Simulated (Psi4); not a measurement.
**B3LYP/cc-pVTZ run of H2O3 (trioxidane)**

What is the vertical ionisation energy of H2O3 (trioxidane) at B3LYP/cc-pVTZ? 

Program for the calculation: Psi4 1.11.

1 further run of the same task is left out (set aside as unsound or not needed).

### 1 The molecule

H2O3 has 5 atoms, charge 0, and is taken as a singlet. SMILES: `OOO`. The coordinates come from a PBE0-D4/def2-TZVP relaxation. This is a higher conformer, about 11 kJ/mol above the lowest found by a separate search.

Bond lengths: O1–O2 1.403 Å, O2–O3 1.403 Å, O1–H4 0.968 Å, O3–H5 0.968 Å. Angles: O1–O2–O3 108.0°, O2–O1–H4 102.8°, O2–O3–H5 102.8°.

### 2 Energy and gradient at B3LYP/cc-pVTZ

The input, h2o3.xyz:

```xyz
5
H2O3
O     -0.968320    -0.699970    -0.146130
O     -0.133650    -0.043580     0.770240
O      1.173090    -0.066850     0.261080
H     -1.310410     0.028200    -0.685190
H      1.239280     0.782200    -0.199990
```

The input, h2o3.py:

```python
import psi4

psi4.set_memory('1600 MB')
psi4.set_num_threads(1)
psi4.set_output_file('run.log', False)

with open('h2o3.xyz') as f:
    atoms = ''.join(f.readlines()[2:])
geom = psi4.geometry('0 1\n' + atoms + 'symmetry c1')

psi4.set_options({
    'basis': 'cc-pVTZ',
    'puream': True,
    'e_convergence': 1e-09,
    'd_convergence': 1e-08,
    'scf_type': 'pk',
    'dft_radial_points': 99,
    'dft_spherical_points': 590,
})

e_tot, wfn = psi4.gradient("b3lyp", return_wfn=True)
psi4.oeprop(wfn, "QUADRUPOLE", "MULLIKEN_CHARGES", "WIBERG_LOWDIN_INDICES")
print('gradient / Eh bohr^-1')
print(e_tot.np.round(6))
print(f'energy = {wfn.energy():.10f} Eh')
for k, v in sorted(psi4.core.scalar_variables().items()):
    print(f'{k:45s} {v:18.10f}')
```

Started as:

```
python h2o3.py
```

run.log:

```text
[...]
  Running in c1 symmetry.
[...]
  Nuclear repulsion =   79.855181660351974
[...]
  Multiplicity = 1
[...]
  Nalpha       = 13
  Nbeta        = 13
[...]
    Number of basis functions: 118
[...]
   @RKS iter   1:  -226.64491175083714   -3.87429e-01   5.45506e-03 ADIIS/DIIS
[...]
   @RKS iter  11:  -226.78063176939921   -4.12115e-12   2.15180e-09 DIIS
[...]
    Orbital Energies [Eh]
    ---------------------
    Doubly Occupied:
       1A    -19.254867     2A    -19.200857     3A    -19.200852
       4A     -1.202967     5A     -1.043630     6A     -0.844368
       7A     -0.578810     8A     -0.546704     9A     -0.483026
      10A     -0.440499    11A     -0.334312    12A     -0.326656
      13A     -0.302004
[...]
  @RKS Final Energy:  -226.78063176939921
   => Energetics <=
    Nuclear Repulsion Energy =             79.8551816603519740
    One-Electron Energy =                -470.4231543968740539
    Two-Electron Energy =                 185.1372785150387301
    DFT Exchange-Correlation Energy =     -21.3499375479158893
    Empirical Dispersion Energy =           0.0000000000000000
    VV10 Nonlocal Energy =                  0.0000000000000000
    Total Energy =                       -226.7806317693992071
[...]
  -Total Gradient:
     Atom            X                  Y                   Z
    ------   -----------------  -----------------  -----------------
       1        0.009686750438     0.007655664519     0.009043397373
       2        0.004780094270    -0.006559418075    -0.014969149228
       3       -0.014639602249     0.000454708428     0.004414341105
       4        0.000564227573    -0.000638540600     0.000847952235
       5       -0.000391134032    -0.000914437986     0.000664850598
[...]
 Multipole Moments:
 ------------------------------------------------------------------------------------
     Multipole            Electronic (a.u.)      Nuclear  (a.u.)        Total (a.u.)
 ------------------------------------------------------------------------------------
 L = 1.  Multiply by 2.5417464519 to convert [e a0] to [Debye]
 Dipole X            :         -0.0474473           -0.1066163           -0.1540636
 Dipole Y            :         -0.2209417            1.2147721            0.9938304
 Dipole Z            :          0.5924958           -1.3268717           -0.7343758
 Magnitude           :                                                    1.2452880
 L = 2.  Multiply by 1.3450342976 to convert [e a0^2] to [Debye ang]
 Quadrupole XX       :        -89.9513389           78.1947079          -11.7566310
 Quadrupole XY       :        -20.6867792           21.0022250            0.3154458
[...]
  Mulliken Charges: (a.u.)
   Center  Symbol    Alpha    Beta     Spin     Total
       1     O     4.09037  4.09037  0.00000 -0.18074
       2     O     4.02804  4.02804  0.00000 -0.05608
       3     O     4.09039  4.09039  0.00000 -0.18078
       4     H     0.39560  0.39560  0.00000  0.20879
       5     H     0.39560  0.39560  0.00000  0.20881
   Total alpha = 13.00000, Total beta = 13.00000, Total charge = -0.00000
  Wiberg Bond Indices using Orthogonal Lowdin Orbitals:
[...]
```

On the terminal:

```text
gradient / Eh bohr^-1
[[ 0.009687  0.007656  0.009043]
 [ 0.00478  -0.006559 -0.014969]
 [-0.01464   0.000455  0.004414]
 [ 0.000564 -0.000639  0.000848]
 [-0.000391 -0.000914  0.000665]]
energy = -226.7806317694 Eh
CURRENT ENERGY                                   -226.7806317694
CURRENT REFERENCE ENERGY                         -226.7806317694
DD SOLVATION ENERGY                                 0.0000000000
DFT FUNCTIONAL TOTAL ENERGY                      -226.7806317694
DFT TOTAL ENERGY                                 -226.7806317694
DFT VV10 ENERGY                                     0.0000000000
DFT XC ENERGY                                     -21.3499375479
GRID ELECTRONS ALPHA                               13.0000000293
GRID ELECTRONS BETA                                13.0000000293
GRID ELECTRONS TOTAL                               26.0000000587
NUCLEAR REPULSION ENERGY                           79.8551816604
ONE-ELECTRON ENERGY                              -470.4231543969
PCM POLARIZATION ENERGY                             0.0000000000
PE ENERGY                                           0.0000000000
SCF ITERATION ENERGY                             -226.7806317694
SCF ITERATIONS                                     11.0000000000
SCF TOTAL ENERGY                                 -226.7806317694
TWO-ELECTRON ENERGY                               185.1372785150
XC GRID RADIAL POINTS                              99.0000000000
XC GRID SPHERICAL POINTS                          590.0000000000
XC GRID TOTAL POINTS                           281715.0000000000
```

Run time: 39 s. Hardware: 1 thread of AMD EPYC 7R43 (Zen 3), shared host; peak memory 0.71 GiB.

### 3 The doublet cation

The input, h2o3.inp:

```
memory 1600 MB

molecule m {
  1 2
  O
  O 1 R2
  O 2 R3 1 A3
  H 1 R4 2 A4 3 D4
  H 3 R5 2 A5 1 D5

  R2 = 1.402589
  R3 = 1.402624
  A3 = 108.02795
  R4 = 0.968423
  A4 = 102.82674
  D4 = -94.3796
  R5 = 0.968428
  A5 = 102.82404
  D5 = 94.40545
  units angstrom
  symmetry c1
  no_reorient
  no_com
}

set globals {
  basis                cc-pVTZ
  reference            uks
  puream               true
  e_convergence        1e-09
  d_convergence        1e-08
  scf_type             pk
  dft_radial_points    99
  dft_spherical_points 590
  maxiter              100
}

energy_value, wavefunction = gradient("b3lyp", return_wfn=True)
oeprop(wavefunction, "MAYER_INDICES", "MULLIKEN_CHARGES", "QUADRUPOLE")
print_variables()
```

Started as:

```
psi4 -n 1 h2o3.inp h2o3.out
```

h2o3.out, shortened:

```text
[...]
  Running in c1 symmetry.
[...]
  Nuclear repulsion =   79.855186188475159
[...]
  Multiplicity = 2
[...]
  Nalpha       = 13
  Nbeta        = 12
[...]
    Number of basis functions: 118
[...]
   @UKS iter   1:  -226.15430064061454    1.03183e-01   6.61071e-03 ADIIS/DIIS
[...]
   @UKS iter  16:  -226.35673180616936   -4.74643e-12   5.84537e-09 DIIS
[...]
   @S^2 Observed:                7.538333206E-01
[...]
  @UKS Final Energy:  -226.35673180616936
   => Energetics <=
    Nuclear Repulsion Energy =             79.8551861884751588
    One-Electron Energy =                -461.2023506163413344
    Two-Electron Energy =                 175.9883671589840617
    DFT Exchange-Correlation Energy =     -20.9979345372872608
    Empirical Dispersion Energy =           0.0000000000000000
    VV10 Nonlocal Energy =                  0.0000000000000000
    Total Energy =                       -226.3567318061693641
[...]
  -Total Gradient:
     Atom            X                  Y                   Z
    ------   -----------------  -----------------  -----------------
       1        0.015667256326    -0.007759947974    -0.033742468176
       2        0.010049797677     0.032665682525     0.023729565829
       3        0.015622066703    -0.034461941838     0.003127808540
       4       -0.020676325387    -0.001846527154     0.012604826313
       5       -0.020665463362     0.011402936718    -0.005719583052
[...]
 Multipole Moments:
 ------------------------------------------------------------------------------------
     Multipole            Electronic (a.u.)      Nuclear  (a.u.)        Total (a.u.)
 ------------------------------------------------------------------------------------
 L = 1.  Multiply by 2.5417464519 to convert [e a0] to [Debye]
 Dipole X            :         -0.2726456            1.6935291            1.4208836
 Dipole Y            :          0.3854981           -0.4986471           -0.1131490
 Dipole Z            :          0.2798863           -0.3618529           -0.0819666
 Magnitude           :                                                    1.4277365
 L = 2.  Multiply by 1.3450342976 to convert [e a0^2] to [Debye ang]
 Quadrupole XX       :        -14.0438441            5.9541417           -8.0897023
 Quadrupole XY       :          0.9829430           -1.7531029           -0.7701599
[...]
  Mulliken Charges: (a.u.)
   Center  Symbol    Alpha    Beta     Spin     Total
[...]
```

Run time: 77 s. Hardware: 1 thread of AMD EPYC 7R43 (Zen 3), shared host; peak memory 0.7 GiB.

### 4 Summary of results

Level: B3LYP/cc-pVTZ.

| quantity | value |
| --- | --- |
| singlet H2O3: total energy | -226.78063 Eh |
| singlet H2O3: dipole moment | 3.17 D |
| singlet H2O3: HOMO energy | -8.22 eV |
| singlet H2O3: LUMO energy | 0.00 eV |
| singlet H2O3: HOMO–LUMO gap | 8.22 eV |
| singlet H2O3: largest force on an atom | 0.876 eV/Å |
| doublet cation: total energy | -226.35673 Eh |
| doublet cation: HOMO energy (highest over α and β) | -17.66 eV |
| doublet cation: LUMO energy (lowest over α and β) | -14.84 eV |
| doublet cation: ⟨S²⟩ | 0.754 |
| doublet cation: largest force on an atom | 2.140 eV/Å |
| vertical ionisation energy (to the doublet cation) | 11.535 eV |

Removing an electron at fixed nuclei costs 11.53 eV (266 kcal/mol). The largest force (singlet H2O3) is 0.88 eV/Å: the shape isn't a stationary point for this species at this level. The negative HOMO energy of the first species, 8.22 eV, lies 3.32 eV below that difference. Mulliken charges (doublet cation) run from +0.05 on O3 to +0.32 on O2.
